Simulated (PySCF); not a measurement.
C₃H₅N₃.
Atom-mapped SMILES: `[CH3:1][c:2]1[cH:3][n:4][n:5][nH:6]1` (hydrogens: H7, H8, H9 on C1; H10 on C3; H11 on N6)

Geometry (PBE0-D3(BJ)/def2-SVP, Å), atoms numbered from 1 in this order:
```
atom  x, y, z in Å
C1    -1.3076    0.1308   -0.7089
C2    -0.0066    0.0404    0.0008
C3     0.7634    0.9590    0.6854
N4     1.8761    0.3397    1.1542
N5     1.8502   -0.9003    0.8076
N6     0.7270   -1.0935    0.1159
H7    -1.6300    1.1782   -0.7684
H8    -1.2391   -0.2589   -1.7366
H9    -2.0968   -0.4337   -0.1867
H10    0.5735    2.0160    0.8592
H11    0.5226   -2.0153   -0.2512
```

The closed-shell ground state was solved at several levels (PySCF, density fitting, gas phase, non-relativistic).

```tsv
level	basis functions	HOMO (eV)	LUMO (eV)	gap (eV)	dipole (D)
PBE0/pcSseg-1	127	-7.39	0.02	7.41	5.08
B3LYP/pcJ-1	212	-7.14	-0.21	6.93	5.02
KT2/pcSseg-2	286	-6.28	-1.03	5.25	4.87
```

(1) Estimate the row for wB97X-D/def2-SVPD, a basis of 160 functions; the other rows only guide the guess.

(2) Over all these levels, which gives the widest orbital gap and which the narrowest?

(3) How far do the dipole and the HOMO energy spread over the levels?

Results:

(1) HOMO -9.25 eV, LUMO 1.71 eV, gap 10.96 eV, dipole 5.12 D.

(2) wB97X-D/def2-SVPD (range-separated hybrid) has the widest, 10.96 eV, and KT2/pcSseg-2 (GGA) the narrowest, 5.25 eV. Functional and basis both differ between the two, so the spread mixes both effects.

(3) The dipole runs from 4.87 to 5.12 D (mean 5.02 D) and the HOMO from -9.25 to -6.28 eV.

Wall-clock times with 11 atoms in the input: PBE0/pcSseg-1 NMR shielding, 14 s; B3LYP/pcJ-1 indirect spin-spin coupling, 30 s; KT2/pcSseg-2 NMR shielding, 50 s; TDDFT wB97X-D/def2-SVPD, 74 s. They ran on one thread of Arm Neoverse V1. Each time covers all that its run computed. The hosts were shared with other jobs, which can slow a run.
